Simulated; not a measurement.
For Si (I4₁/amd, No. 141; start mp-92; another form than the element's usual one), PBE-D4 (plane waves, PAW) gives:

| Quantity | Result |
|---|---|
| lattice parameter a | 4.762 Å |
| c axis length | 2.611 Å |

Task: What does r²SCAN+rVV10 (PAW) give for the same quantities?

Result: 
- lattice constant a: 4.772 Å (grows by 0.2 %)
- lattice parameter c: 2.673 Å (rises by 2.4 %)

Changes are worked out from the printed values.

Unless a cell is named, each level is at its own relaxed cell (PBE-D4 14.81, r²SCAN+rVV10 15.22 Å³/atom).

Caveats: the relaxation could not lower the start's symmetry, so the cell can be a saddle point above a distorted one (PBE-D4, r²SCAN+rVV10). The program's density-functional and Hartree–Fock values are scalar-relativistic unless marked +SOC, with PAW data made under PBE.

A start named mp-… is a Materials Project structure, which can be a computed phase never made.
